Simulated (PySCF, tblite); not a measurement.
Isomers of C5H10N (doublet state). Computed with GFN2-xTB (tblite): harmonic, unscaled wavenumbers at the GFN2-xTB geometry, gas phase. Errors from tens to a few hundred cm⁻¹ against measured bands are possible. One conformer each. Open shells enter through the occupations alone, without spin polarisation, and single modes of such species can be off by tens of per cent.

Electronic energies: B3LYP/pcH-1 single points on the GFN2-xTB geometries (PySCF, gas phase).

```tsv
SMILES	electronic energy, lowest = 0 (kJ/mol)
C[C]1CCCN1	0.0
C=[C]CCCN	128.6
CN[CH]C1CC1	102.3
[H]/N=C/CCC[CH2]	72.3
CCN1C[CH]C1	150.6
[H]/N=C\C[CH]CC	67.7
C[C@@H]1CCC[N]1	11.5
CC[C@@H]1CC[N]1	99.1
```

Q: How do GFN2-xTB zero-point energies change the relative energies?

A: 
```json
{"SMILES": "C[C]1CCCN1", "ZPE (kJ/mol)": "368.2", "of it from modes above 1550 cm⁻¹": "178.3", "electronic (kJ/mol)": "0.0", "with ZPE, lowest = 0 (kJ/mol)": "0.0", "lowest mode (cm⁻¹)": "108", "rings": "1"}
{"SMILES": "C[C@@H]1CCC[N]1", "ZPE (kJ/mol)": "368.5", "of it from modes above 1550 cm⁻¹": "177.2", "electronic (kJ/mol)": "11.5", "with ZPE, lowest = 0 (kJ/mol)": "11.8", "lowest mode (cm⁻¹)": "110", "rings": "1"}
{"SMILES": "[H]/N=C\\C[CH]CC", "ZPE (kJ/mol)": "360.0", "of it from modes above 1550 cm⁻¹": "191.4", "electronic (kJ/mol)": "67.7", "with ZPE, lowest = 0 (kJ/mol)": "59.5", "lowest mode (cm⁻¹)": "6", "rings": "0"}
{"SMILES": "[H]/N=C/CCC[CH2]", "ZPE (kJ/mol)": "356.6", "of it from modes above 1550 cm⁻¹": "190.6", "electronic (kJ/mol)": "72.3", "with ZPE, lowest = 0 (kJ/mol)": "60.7", "lowest mode (cm⁻¹)": "60", "rings": "0"}
{"SMILES": "CC[C@@H]1CC[N]1", "ZPE (kJ/mol)": "365.9", "of it from modes above 1550 cm⁻¹": "177.9", "electronic (kJ/mol)": "99.1", "with ZPE, lowest = 0 (kJ/mol)": "96.8", "lowest mode (cm⁻¹)": "80", "rings": "1"}
{"SMILES": "CN[CH]C1CC1", "ZPE (kJ/mol)": "362.6", "of it from modes above 1550 cm⁻¹": "184.1", "electronic (kJ/mol)": "102.3", "with ZPE, lowest = 0 (kJ/mol)": "96.7", "lowest mode (cm⁻¹)": "59", "rings": "1"}
{"SMILES": "C=[C]CCCN", "ZPE (kJ/mol)": "359.6", "of it from modes above 1550 cm⁻¹": "201.6", "electronic (kJ/mol)": "128.6", "with ZPE, lowest = 0 (kJ/mol)": "120.0", "lowest mode (cm⁻¹)": "52", "rings": "0"}
{"SMILES": "CCN1C[CH]C1", "ZPE (kJ/mol)": "362.0", "of it from modes above 1550 cm⁻¹": "176.1", "electronic (kJ/mol)": "150.6", "with ZPE, lowest = 0 (kJ/mol)": "144.4", "lowest mode (cm⁻¹)": "102", "rings": "1"}
```

The zero-point energies span 11.9 kJ/mol, from `[H]/N=C/CCC[CH2]` to `C[C@@H]1CCC[N]1`. The lowest isomer stays, but the order above it changes.

Q: And how do the electronic energies of GFN2-xTB itself compare?

A: `C[C]1CCCN1` 0.0; `C[C@@H]1CCC[N]1` 1.9; `[H]/N=C\C[CH]CC` 128.1; `[H]/N=C/CCC[CH2]` 166.0; `CC[C@@H]1CC[N]1` 89.5; `CN[CH]C1CC1` 99.7; `C=[C]CCCN` 214.1; `CCN1C[CH]C1` 117.5 kJ/mol, lowest = 0. Against the energies above, taken from the same isomer `C[C]1CCCN1`, the largest difference is 93.7 kJ/mol.

Q: What do entropy and thermal enthalpy add at 298.15 K and 1 bar (rigid rotor, harmonic oscillator, one conformer each)?

A: 
| SMILES | point group | symmetry number | S (J/(mol K)) | H − H(0) (kJ/mol) | ZPE + H − H(0) − TS (kJ/mol) |
| --- | --- | --- | --- | --- | --- |
| C[C]1CCCN1 | C1 | 1 | 340.2 | 20.15 | 286.9 |
| C[C@@H]1CCC[N]1 | C1 | 1 | 331.3 | 19.00 | 288.7 |
| [H]/N=C/CCC[CH2] | C1 | 1 | 376.9 | 23.99 | 268.2 |
| CC[C@@H]1CC[N]1 | C1 | 1 | 344.1 | 20.28 | 283.6 |
| CN[CH]C1CC1 | C1 | 1 | 359.1 | 22.24 | 277.8 |
| C=[C]CCCN | C1 | 1 | 370.8 | 23.67 | 272.7 |
| CCN1C[CH]C1 | C1 | 1 | 340.2 | 20.35 | 281.0 |

S holds R ln(2S + 1) for the spin.

Not tabulated: `[H]/N=C\C[CH]CC` (lowest mode only 6 cm⁻¹).

Wall time of the runs with 16 atoms in the input: PySCF (8 runs), 41 s to 1.7 min each. They ran on one thread of various Arm Neoverse and Intel Xeon processors. The hosts were shared with other jobs.
